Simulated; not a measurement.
# BLYP/aug-cc-pVTZ run of H2S (hydrogen sulfide)

Aim: the energy change on altering one bond length of H2S (hydrogen sulfide) at BLYP/aug-cc-pVTZ, from 2 runs. 

The calculation is run with an electronic-structure code.

**1. The molecule**

H2S has 3 atoms, charge 0, and is taken as a singlet. SMILES: `S`. Geometry: relaxed at PBE0-D4/def2-TZVP.

Bond lengths: S1–H2 1.341 Å, S1–H3 1.341 Å. Angles: H2–S1–H3 92.3°.

**2. The energy at BLYP/aug-cc-pVTZ**

File run.yaml:

```yaml
crystal:
  periodic: [false, false, false]
  atoms:
    - symbol: S
      position_ang: [0.495500, -0.280600, 0.243900]
    - symbol: H
      position_ang: [0.097900, 0.997700, 0.162400]
    - symbol: H
      position_ang: [-0.593400, -0.717100, -0.406300]
basis:
  gaussian: {orbitals: aug-cc-pVTZ}
accuracy: high
output: {orbitals: {seedname: orbitals}}
hamiltonian: {xc: {name: BLYP}}
```

Launch:

```bash
$ dft run run.yaml --threads 1 --pin off --max-ram 3480MiB --events-out events.jsonl --progress --plain --runs-dir runs
```

Output:

```text
Warning: RAYON_NUM_THREADS=1 ignored (pool sized by the plan → 1); use --threads N
Functional definition: BLYP
  name "BLYP"
  parameter beta = 0.0042
  parameter a = 0.04918
  parameter b = 0.132
  parameter c = 0.2533
  parameter d = 0.349
  exchange = b88_x(beta = beta)
  correlation = lyp_c(a = a, b = b, c = c, d = d)
1402 factors; integrals over basis functions are off by at most 3.5e-9 eV
mean field evaluation 1: about -10867.4065 eV, gradient 1.7e1 eV
mean field evaluation 2: about -10867.2407 eV, gradient 2.0e1 eV
mean field evaluation 4: about -10868.3461 eV, gradient 9.4e-1 eV
mean field evaluation 8: about -10868.3478 eV, gradient 1.1e-3 eV
mean field evaluation 16: about -10868.3478 eV, gradient 5.7e-8 eV
mean field -10868.34775216 eV, -399.4044130612 hartree, gradient 4.1e-8 eV, S^2 0.000000; 0 other end points of the search recorded, 0 dependent functions left out
reference -10868.34779555 eV, -399.4044146558 hartree; 9, 9 occupied and 87, 87 virtual orbitals, 1402 factors
Total energy: -10868.34779555 eV, -399.4044146558 hartree
```

Wall time 2.7 s (1 thread of Arm Neoverse V2, shared host); peak memory 0.17 GiB.

**3. The distorted shape**

File in.yaml:

```yaml
basis:
  gaussian:
    orbitals: aug-cc-pVTZ
crystal:
  periodic: [false, false, false]
  atoms:
    - {symbol: S, position_ang: [0.822132, -0.149665, 0.438938]}
    - {symbol: H, position_ang: [0.424532, 1.128635, 0.357438]}
    - {symbol: H, position_ang: [-0.593400, -0.717100, -0.406300]}
hamiltonian:
  xc: {name: BLYP}
accuracy: high
output: {orbitals: {seedname: orbitals}}
```

Launch:

```bash
$ dft run in.yaml --threads 1 --pin off --max-ram 3480MiB --events-out events.jsonl --progress --plain --runs-dir runs
```

Output:

```text
Warning: RAYON_NUM_THREADS=1 ignored (pool sized by the plan → 1); use --threads N
Functional definition: BLYP
  name "BLYP"
  parameter beta = 0.0042
  parameter a = 0.04918
  parameter b = 0.132
  parameter c = 0.2533
  parameter d = 0.349
  exchange = b88_x(beta = beta)
  correlation = lyp_c(a = a, b = b, c = c, d = d)
1413 factors; integrals over basis functions are off by at most 3.5e-9 eV
mean field evaluation 1: about -10866.5733 eV, gradient 1.5e1 eV
mean field evaluation 2: about -10865.4236 eV, gradient 2.5e1 eV
mean field evaluation 4: about -10867.3517 eV, gradient 1.1e0 eV
mean field evaluation 8: about -10867.3543 eV, gradient 1.7e-2 eV
mean field evaluation 16: about -10867.3543 eV, gradient 2.9e-7 eV
mean field -10867.35426819 eV, -399.3679031987 hartree, gradient 9.1e-9 eV, S^2 0.000000; 0 other end points of the search recorded, 0 dependent functions left out
reference -10867.35431261 eV, -399.3679048312 hartree; 9, 9 occupied and 87, 87 virtual orbitals, 1413 factors
Total energy: -10867.35431261 eV, -399.3679048312 hartree
```

It took 2.7 s on 1 thread of Arm Neoverse V2, shared host; peak memory 0.17 GiB.

**4. What came out**

Level: BLYP/aug-cc-pVTZ.

```
                                                         quantity          value
                                        first shape: total energy  -399.40441 Eh
                                         first shape: HOMO energy       -6.16 eV
                                         first shape: LUMO energy       -0.94 eV
                                       first shape: HOMO–LUMO gap        5.23 eV
                                    distorted shape: total energy  -399.36790 Eh
                                     distorted shape: HOMO energy       -6.13 eV
                                     distorted shape: LUMO energy       -2.76 eV
                                   distorted shape: HOMO–LUMO gap        3.36 eV
energy change with the S1–H3 bond stretched from 1.341 to 1.744 Å       0.993 eV
```

In words: With the S1–H3 bond stretched from 1.341 to 1.744 Å the energy rises by 0.99 eV (95.9 kJ/mol). The first shape isn't relaxed at this level, so the change isn't measured from a minimum.
